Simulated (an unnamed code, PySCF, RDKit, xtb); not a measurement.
# Solving CH3FS2, step by step, part 2 of 2

Only the formula CH3FS2 is given. Aim: find the structure of lowest free energy at 298.15 K, then its properties.

xtb, the unnamed code and PySCF; isolated molecules. The steps go on from the part before.

### Step 11. Free energies and the winner

Energies in kcal/mol from c592a; G adds the thermal terms to the CCSD(T)/def2-TZVP energy. The columns left of the relaxed level are at the tight-binding geometries.

| label | SMILES | spin | GFN2-xTB | HF/STO-3G | r2SCAN-D4/def2-SVP | B3LYP/6-31G* | HF/def2-TZVP | MP2/def2-TZVP | CCSD(T)/def2-TZVP | G | share at equilibrium | T1 |
| --- | --- | --- | --- | --- | --- | --- | --- | --- | --- | --- | --- | --- |
| c592a | FCSS | singlet | 0.0 | 0.0 | 0.0 | 0.0 | 0.0 | 0.0 | 0.0 | 0.0 | 78.6 % | 0.012 |
| c592b | FCSS | singlet | 0.9 | 0.6 | 1.0 | 0.9 | 0.9 | 1.0 | 0.9 | 0.8 | 21.4 % | 0.012 |
| c239a | FC(S)S | singlet | 16.1 | 5.3 | 4.0 | 6.5 | 7.5 | 6.3 | 6.4 | 5.0 | < 0.1 % | 0.012 |
| c701a | CSSF | singlet | -2.5 | 13.3 | 9.3 | 5.7 | 10.9 | 5.8 | 6.1 | 6.4 | < 0.1 % | 0.016 |

Lowest found: c592a, `FCSS`, a singlet of point group C1. Bond lengths: C1–F2 1.376 Å, C1–S3 1.823 Å, S3–S4 2.092 Å, C1–H5 1.097 Å, C1–H6 1.093 Å, S4–H7 1.354 Å. Angles: F2–C1–S3 112.2°, C1–S3–S4 102.1°, F2–C1–H5 109.5°, F2–C1–H6 108.9°, S3–C1–H5 105.5°, S3–C1–H6 110.1°, S3–S4–H7 98.8°, H5–C1–H6 110.7°.

```xyz
7

C    -0.0450   -0.3669    1.8716
F    -0.1648   -0.0664    0.5340
S    -0.9262   -1.9002    2.3147
S     0.2883   -3.3686    1.4511
H    -0.5156    0.4239    2.4689
H     1.0158   -0.4593    2.1195
H    -0.2350   -3.3613    0.2023
```

### Step 12. Density, orbitals and dipole (PBE0/def2-TZVPD)

input.yaml

```yaml
basis:
  gaussian:
    orbitals: def2-TZVPD
crystal:
  periodic: [false, false, false]
  atoms:
    - {symbol: C, position_ang: [-0.045027, -0.366950, 1.871617]}
    - {symbol: F, position_ang: [-0.164753, -0.066427, 0.533981]}
    - {symbol: S, position_ang: [-0.926160, -1.900167, 2.314745]}
    - {symbol: S, position_ang: [0.288329, -3.368627, 1.451115]}
    - {symbol: H, position_ang: [-0.515572, 0.423877, 2.468915]}
    - {symbol: H, position_ang: [1.015794, -0.459256, 2.119465]}
    - {symbol: H, position_ang: [-0.235042, -3.361251, 0.202307]}
magnetization:
  spin_polarized: false
  initial_magnetization: 0
hamiltonian:
  xc: {name: PBE0}
output: {forces: true, orbitals: {seedname: orbitals}}
```

On the command line:

```console
$ dft run input.yaml --threads 1 --pin off --max-ram 2610MiB --events-out events.jsonl --progress --plain --runs-dir runs
```

The program printed (excerpt; [...] marks lines left out):

```text
Warning: RAYON_NUM_THREADS=1 ignored (pool sized by the plan → 1); use --threads N
Functional definition: PBE0
  name "PBE0"
[...]
1154 factors; their error is unknown
[...]
mean field -25464.41864815 eV, -935.8001249165 hartree, gradient 2.1e-5 eV, S^2 0.000000; 0 other end points of the search recorded, 0 dependent functions left out
[...]
reference -25464.41869706 eV, -935.8001267141 hartree; 25, 25 occupied and 171, 171 virtual orbitals, 1154 factors
Total energy: -25464.41869706 eV, -935.8001267141 hartree
Atom 0 at    -0.045027    -0.366950     1.871617 Å, force    -0.211588    -0.443626     0.003616 eV/Å
Atom 1 at    -0.164753    -0.066427     0.533981 Å, force     0.011504    -0.000494     0.302325 eV/Å
Atom 2 at    -0.926160    -1.900167     2.314745 Å, force     0.733758    -0.071014    -0.554795 eV/Å
Atom 3 at     0.288329    -3.368627     1.451115 Å, force    -0.466635     0.539581     0.223366 eV/Å
Atom 4 at    -0.515572     0.423877     2.468915 Å, force     0.000778    -0.057331    -0.097139 eV/Å
Atom 5 at     1.015794    -0.459256     2.119465 Å, force    -0.089149    -0.031281    -0.080569 eV/Å
Atom 6 at    -0.235042    -3.361251     0.202307 Å, force     0.021332     0.064164     0.203197 eV/Å
Dipole moment:     0.081548     0.118839     0.103297 e Å
```

Run time: 11 s. Hardware: 1 thread of Arm Neoverse V1, shared host.

### Step 13. Frequencies after a tight-binding relaxation (GFN2-xTB)

start.xyz

```xyz
7
c592a
C     -0.045027    -0.366950     1.871617
F     -0.164753    -0.066427     0.533981
S     -0.926160    -1.900167     2.314745
S      0.288329    -3.368627     1.451115
H     -0.515572     0.423877     2.468915
H      1.015794    -0.459256     2.119465
H     -0.235042    -3.361251     0.202307
```

On the command line:

```console
$ xtb start.xyz --gfn 2 --ohess tight
```

The program printed (excerpt; [...] marks lines left out):

```text
* xtb version 6.7.1
[...]
          :  # basis functions                  31          :
[...]
          :  # electrons                        26          :
[...]
          :  Hamiltonian                  GFN2-xTB          :
[...]
          :  net charge                          0          :
          :  unpaired electrons                  0          :
[...]
   *** convergence criteria satisfied after 11 iterations ***
[...]
   *** GEOMETRY OPTIMIZATION CONVERGED AFTER 10 ITERATIONS ***
[...]
   *** convergence criteria satisfied after 3 iterations ***
[...]
         ::                     SUMMARY                     ::
         :::::::::::::::::::::::::::::::::::::::::::::::::::::
         :: total energy             -14.894669425894 Eh    ::
         :: gradient norm              0.000120524944 Eh/a0 ::
         :: HOMO-LUMO gap              3.649660802576 eV    ::
         ::.................................................::
         :: SCC energy               -14.958640336520 Eh    ::
         :: -> isotropic ES            0.015678264794 Eh    ::
         :: -> anisotropic ES          0.001203470693 Eh    ::
         :: -> anisotropic XC          0.002662801967 Eh    ::
         :: -> dispersion             -0.004057662441 Eh    ::
         :: repulsion energy           0.063970910625 Eh    ::
         :: add. restraining           0.000000000000 Eh    ::
         :: total charge               0.000000000000 e     ::
         :::::::::::::::::::::::::::::::::::::::::::::::::::::
[...]
        13        2.0000           -0.4045717             -11.0090 (HOMO)
        14                         -0.2704491              -7.3593 (LUMO)
[...]
     #   Z          covCN         q      C6AA      α(0)
     1   6          3.602     0.139    18.846     6.277
     2   9          0.798    -0.226    11.510     4.008
     3  16          1.961    -0.078   144.305    20.218
     4  16          1.901    -0.154   147.563    20.445
     5   1          0.925     0.074     2.045     2.236
     6   1          0.924     0.074     2.038     2.233
     7   1          0.922     0.172     1.254     1.751
[...]
          | TOTAL ENERGY              -14.894669425895 Eh   |
          | TOTAL ENTHALPY            -14.849723331924 Eh   |
          | TOTAL FREE ENERGY         -14.885896801056 Eh   |
          | GRADIENT NORM               0.000120530697 Eh/α |
[...]
```

### Step 14. Electronic excitations (TD-PBE0/def2-SVPD)

An in-house driver calls PySCF's response routines at TD-PBE0/def2-SVPD; it has no typed input.

The program printed:

```text
coarse grid: 7280 points
cycle   1  E = -935.2514667292  dE =  2.723e-01  |g| = 4.017e-01  |ddm| = 3.046e+00
cycle   2  E = -935.2191255000  dE =  3.234e-02  |g| = 6.097e-01  |ddm| = 7.830e-01
cycle   3  E = -935.2825894482  dE = -6.346e-02  |g| = 3.726e-02  |ddm| = 4.441e-01
cycle   4  E = -935.2828543349  dE = -2.649e-04  |g| = 1.601e-02  |ddm| = 6.329e-02
cycle   5  E = -935.2829284247  dE = -7.409e-05  |g| = 5.132e-03  |ddm| = 2.888e-02
cycle   6  E = -935.2829358621  dE = -7.437e-06  |g| = 1.186e-03  |ddm| = 8.062e-03
final grid: 62424 points
cycle   7  E = -935.3724436401  dE = -1.601e-05  |g| = 6.453e-03  |ddm| = 3.692e-02
cycle   8  E = -935.3724368123  dE =  6.828e-06  |g| = 8.531e-03  |ddm| = 1.634e-02
cycle   9  E = -935.3724534101  dE = -1.660e-05  |g| = 8.219e-04  |ddm| = 8.989e-03
cycle  10  E = -935.3724535677  dE = -1.576e-07  |g| = 1.874e-04  |ddm| = 1.228e-03
cycle  11  E = -935.3724535754  dE = -7.672e-09  |g| = 6.003e-05  |ddm| = 2.644e-04
cycle  12  E = -935.3724535763  dE = -9.336e-10  |g| = 1.284e-05  |ddm| = 8.824e-05
converged SCF energy = -935.3724535763

Static polarisability (au): isotropic 57.915, principal 47.478 53.766 72.502

Singlet excitations
state   eV       nm        f      main configurations
  1   4.6212    268.3   0.00893   H->L 0.98
  2   4.7563    260.7   0.00273   H-1->L 0.98
  3   6.2538    198.3   0.01447   H->L+1 0.72, H-1->L+1 0.23
  4   6.5344    189.7   0.00538   H-1->L+1 0.65, H->L+1 0.18, H->L+2 0.10
  5   6.7315    184.2   0.00273   H->L+2 0.66, H-1->L+2 0.13
  6   7.0195    176.6   0.00287   H-1->L+2 0.59, H-2->L 0.28
  7   7.2655    170.6   0.08019   H-2->L 0.47, H-3->L 0.15, H-1->L+2 0.13
  8   7.4238    167.0   0.02715   H->L+3 0.74, H-1->L+3 0.12

Triplet excitations (Tamm-Dancoff, eV): 3.8613 4.0559 5.7947
```

The roots found:

| excited state | energy (eV) | strength |
| --- | --- | --- |
| 1 | 4.621 | 0.0089 |
| 2 | 4.756 | 0.0027 |
| 3 | 6.254 | 0.0145 |
| 4 | 6.534 | 0.0054 |
| 5 | 6.731 | 0.0027 |
| 6 | 7.019 | 0.0029 |
| 7 | 7.266 | 0.0802 |
| 8 | 7.424 | 0.0272 |

### Step 15. NMR shieldings (GIAO PBE0/pcSseg-1)

An in-house driver calls PySCF's response routines at GIAO PBE0/pcSseg-1; it has no typed input.

The program printed:

```text
coarse grid: 7280 points
cycle   1  E = -935.5858643346  dE =  3.047e-01  |g| = 4.538e-01  |ddm| = 2.415e+00
cycle   2  E = -935.5532021148  dE =  3.266e-02  |g| = 6.647e-01  |ddm| = 6.276e-01
cycle   3  E = -935.6219741170  dE = -6.877e-02  |g| = 3.914e-02  |ddm| = 3.618e-01
cycle   4  E = -935.6222954072  dE = -3.213e-04  |g| = 1.491e-02  |ddm| = 5.597e-02
cycle   5  E = -935.6223551851  dE = -5.978e-05  |g| = 4.976e-03  |ddm| = 2.409e-02
cycle   6  E = -935.6223615841  dE = -6.399e-06  |g| = 1.381e-03  |ddm| = 7.034e-03
final grid: 62424 points
cycle   7  E = -935.6572642274  dE = -1.974e-05  |g| = 6.591e-03  |ddm| = 1.877e-02
cycle   8  E = -935.6572569779  dE =  7.249e-06  |g| = 8.744e-03  |ddm| = 1.242e-02
cycle   9  E = -935.6572735367  dE = -1.656e-05  |g| = 7.935e-04  |ddm| = 7.050e-03
cycle  10  E = -935.6572736493  dE = -1.126e-07  |g| = 1.837e-04  |ddm| = 7.987e-04
cycle  11  E = -935.6572736547  dE = -5.420e-09  |g| = 6.406e-05  |ddm| = 1.947e-04
cycle  12  E = -935.6572736557  dE = -9.597e-10  |g| = 8.413e-06  |ddm| = 6.601e-05
converged SCF energy = -935.6572736557

GIAO shielding tensors (ppm)
atom      isotropic    diamagn.    paramagn.     s11        s22        s33       span
  0 C       85.579     239.536    -153.957     46.055     88.327    122.356     76.302
  1 F      380.793     478.577     -97.784    324.112    375.546    442.721    118.608
  2 S      402.969    1052.994    -650.025    274.849    339.097    594.960    320.111
  3 S      508.322    1054.096    -545.774    314.432    451.796    758.737    444.305
  4 H       25.950      27.171      -1.221     20.779     26.161     30.910     10.131
  5 H       26.051      27.634      -1.583     20.201     27.247     30.705     10.504
  6 H       27.303      28.647      -1.344     19.672     25.189     37.047     17.375
```

Isotropic shieldings, averaged over atoms that the bond graph makes equivalent (absolute, not shifts):

| atoms | shielding (ppm) |
| --- | --- |
| C1 | 85.6 |
| F2 | 380.8 |
| S3 | 403.0 |
| S4 | 508.3 |
| H5, H6 | 26.00 |
| H7 | 27.30 |

### Step 16. The cation at the same geometry (PBE0/def2-TZVPD)

input.yaml, as its differences from that of step 12:

```diff
@@ -1,4 +1 @@
-basis:
-  gaussian:
-    orbitals: def2-TZVPD
 crystal:
@@ -13,7 +10,10 @@
     - {symbol: H, position_ang: [-0.235042, -3.361251, 0.202307]}
+basis:
+  gaussian:
+    orbitals: def2-TZVPD
 magnetization:
-  spin_polarized: false
-  initial_magnetization: 0
+  spin_polarized: true
+  initial_magnetization: 1
 hamiltonian:
   xc: {name: PBE0}
-output: {forces: true, orbitals: {seedname: orbitals}}
+total_charge: 1
```

On the command line:

```console
$ dft run input.yaml --threads 1 --pin off --max-ram 2610MiB --events-out events.jsonl --progress --plain --runs-dir runs
```

The program printed:

```text
Warning: RAYON_NUM_THREADS=1 ignored (pool sized by the plan → 1); use --threads N
[... 2 set-up lines as earlier in the session ...]
  parameter a = 0.25
  parameter kappa = 0.804
  parameter beta = 0.06672455060314922
  exchange = (1 - a)*pbe_x(kappa = kappa, mu = beta*pi^2/3) + a*exact_x
  correlation = pbe_c(beta = beta)
1154 factors; their error is unknown
mean field evaluation 1: about -25446.0816 eV, gradient 4.6e1 eV
mean field evaluation 2: about -25298.2368 eV, gradient 1.6e2 eV
mean field evaluation 4: about -25453.7547 eV, gradient 1.3e1 eV
mean field evaluation 8: about -25454.6078 eV, gradient 5.4e-1 eV
mean field evaluation 16: about -25454.6378 eV, gradient 6.3e-2 eV
mean field evaluation 32: about -25454.6921 eV, gradient 2.2e-5 eV
mean field -25454.69212103 eV, -935.4426816377 hartree, gradient 1.1e-5 eV, S^2 0.758341; 2 other end points of the search recorded, 0 dependent functions left out
reference -25454.69215716 eV, -935.4426829656 hartree; 25, 24 occupied and 171, 172 virtual orbitals, 1154 factors
Total energy: -25454.69215716 eV, -935.4426829656 hartree
```

Run time: 41 s. Hardware: 1 thread of Arm Neoverse V1, shared host; peak memory 0.77 GiB.

Difference from the parent: 9.73 eV.

### Step 17. The anion at the same geometry (PBE0/def2-TZVPD)

input.yaml, as its differences from that of step 16:

```diff
@@ -11,9 +11,6 @@
 basis:
-  gaussian:
-    orbitals: def2-TZVPD
-magnetization:
-  spin_polarized: true
-  initial_magnetization: 1
-hamiltonian:
-  xc: {name: PBE0}
-total_charge: 1
+  gaussian: {orbitals: def2-TZVPD}
+total_charge: -1
+magnetization: {spin_polarized: true, initial_magnetization: 1}
+hamiltonian: {xc: pbe0}
+scf: {lower_state_search: "off"}
```

On the command line:

```console
$ dft run input.yaml --threads 1 --pin off --max-ram 2610MiB --events-out events.jsonl --progress --plain --runs-dir runs
```

The program printed (excerpt; [...] marks lines left out):

```text
Warning: RAYON_NUM_THREADS=1 ignored (pool sized by the plan → 1); use --threads N
[... 2 set-up lines as earlier in the session ...]
[...]
1154 factors; their error is unknown
[...]
mean field -25464.15235686 eV, -935.7903388922 hartree, gradient 5.8e-6 eV, S^2 0.752133; 0 other end points of the search recorded, 0 dependent functions left out
reference -25464.15239659 eV, -935.7903403522 hartree; 26, 25 occupied and 170, 171 virtual orbitals, 1154 factors
Total energy: -25464.15239659 eV, -935.7903403522 hartree
Checks for a lower state left out: stability, starts, cluster_reference, orbital_swaps, neighbouring_geometries, increment
```

Run time: 10 s. Hardware: 1 thread of Arm Neoverse V1, shared host.

Parent less the species with the added electron: -0.27 eV. The extra electron isn't bound at this geometry, so the number measures the basis, not the molecule.

### Step 18. The triplet at the same geometry (PBE0/def2-TZVPD)

input.yaml

```yaml
crystal:
  periodic: [false, false, false]
  atoms:
    - symbol: C
      position_ang: [-0.045027, -0.366950, 1.871617]
    - symbol: F
      position_ang: [-0.164753, -0.066427, 0.533981]
    - symbol: S
      position_ang: [-0.926160, -1.900167, 2.314745]
    - symbol: S
      position_ang: [0.288329, -3.368627, 1.451115]
    - symbol: H
      position_ang: [-0.515572, 0.423877, 2.468915]
    - symbol: H
      position_ang: [1.015794, -0.459256, 2.119465]
    - symbol: H
      position_ang: [-0.235042, -3.361251, 0.202307]
basis:
  gaussian: {orbitals: def2-TZVPD}
magnetization: {spin_polarized: true, initial_magnetization: 2}
hamiltonian: {xc: pbe0}
```

On the command line:

```console
$ dft run input.yaml --threads 1 --pin off --max-ram 2610MiB --events-out events.jsonl --progress --plain --runs-dir runs
```

The program printed (excerpt; [...] marks lines left out):

```text
Warning: RAYON_NUM_THREADS=1 ignored (pool sized by the plan → 1); use --threads N
[... 7 set-up lines as earlier in the session ...]
1154 factors; their error is unknown
mean field evaluation 1: about -25458.2550 eV, gradient 2.2e1 eV
mean field evaluation 2: about -25456.4637 eV, gradient 3.0e1 eV
mean field evaluation 4: about -25460.4062 eV, gradient 3.2e0 eV
mean field evaluation 8: about -25460.4690 eV, gradient 2.5e-1 eV
mean field evaluation 16: about -25460.5278 eV, gradient 2.1e-2 eV
mean field evaluation 32: about -25460.5279 eV, gradient 1.2e-5 eV
mean field -25460.52785313 eV, -935.6571408371 hartree, gradient 1.2e-5 eV, S^2 2.011013; 2 other end points of the search recorded, 0 dependent functions left out
reference -25460.52791010 eV, -935.6571429306 hartree; 26, 24 occupied and 170, 172 virtual orbitals, 1154 factors
Total energy: -25460.52791010 eV, -935.6571429306 hartree
```

Run time: 38 s. Hardware: 1 thread of Arm Neoverse V1, shared host; peak memory 0.78 GiB.

It lies 3.89 eV above the singlet.

### Step 19. Stability of the closed-shell solution (PBE0/def2-SVP)

calc.py

```python
from pyscf import gto, dft

system = gto.M(
    atom='''
C     -0.045027    -0.366950     1.871617
F     -0.164753    -0.066427     0.533981
S     -0.926160    -1.900167     2.314745
S      0.288329    -3.368627     1.451115
H     -0.515572     0.423877     2.468915
H      1.015794    -0.459256     2.119465
H     -0.235042    -3.361251     0.202307
''',
    basis='def2-svp',
    verbose=3,
    max_memory=1860,
)

mf = dft.RKS(system)
mf.xc = 'pbe0'
mf = mf.density_fit(auxbasis='def2-universal-jkfit')
mf.max_cycle = 100
mf.grids.level = 3
mf.kernel()
if not mf.converged:
    mf = mf.newton().run(mf.mo_coeff, mf.mo_occ)

e_final = mf.e_tot
print('Final energy', e_final)
mo_i, mo_e, stable_i, stable_e = mf.stability(internal=True, external=True, return_status=True)
print('stable: internal', stable_i, 'external', stable_e)
```

On the command line:

```console
$ OMP_NUM_THREADS=1 python calc.py
```

The program printed:

```text
converged SCF energy = -935.345487970641
Final energy -935.3454879706412
<class 'pyscf.df.df_jk.DFRKS'> wavefunction is stable in the internal stability analysis
<class 'pyscf.df.df_jk.DFRKS'> wavefunction is stable in the real -> complex stability analysis
<class 'pyscf.df.df_jk.DFRKS'> wavefunction is stable in the RHF/RKS -> UHF/UKS stability analysis
stable: internal True external True
```

### Step 20. Outcome

What follows sums up all 2 parts.

| quantity | value |
| --- | --- |
| lowest structure found | FCSS, singlet, C1 |
| next finalist | FCSS, singlet, 0.8 kcal/mol higher in G |
| share at equilibrium, among the finalists | 78.6 % |
| funnel | 39 starts, 33 minima at GFN2-xTB, 13 screening runs, 6 relaxed, 4 ranked |
| harmonic wavenumbers, lowest and highest (B3LYP/6-31G*) | 86 and 3137 cm⁻¹ |
| rotational constants, same geometry | 0.2625, 0.09131, 0.07355 cm⁻¹ |
| dipole moment (PBE0/def2-TZVPD) | 0.85 D |
| HOMO energy (PBE0/def2-TZVPD) | -7.56 eV |
| LUMO energy (PBE0/def2-TZVPD) | -1.33 eV |
| HOMO–LUMO gap (PBE0/def2-TZVPD) | 6.23 eV |
| lowest excitation (TD-PBE0/def2-SVPD) | 4.62 eV (f = 0.009) |
| strongest of the states computed, same level | 7.27 eV (f = 0.080) |
| lowest triplet excitation, same level, Tamm-Dancoff | 3.86 eV |
| vertical ionisation energy | 9.73 eV |
| vertical electron affinity | -0.27 eV (unbound: the value depends on the basis) |
| vertical triplet less singlet | +3.89 eV |

What this shows: `FCSS` comes out lowest. The next finalist is drawn with the same bonds. At 0.8 kcal/mol the two aren't resolved. HF/STO-3G, r2SCAN-D4/def2-SVP, B3LYP/6-31G*, HF/def2-TZVP and MP2/def2-TZVP already put its bonding pattern lowest among the structures in one piece; GFN2-xTB favours the singlet CSSF. A loose complex, F.[H]/[S+]=C\[S-], lay -1.3 kcal/mol from the best structure in one piece at the screening level; it was neither relaxed nor ranked, and may be the true minimum. The search is not exhaustive (a finite list of starts, one conformer a finalist), so a lower isomer can't be ruled out. Patterns outside the rules of the enumeration were met only by chance. The lowest isomer need not be the one that is made and kept in a bottle, which depends on barriers.
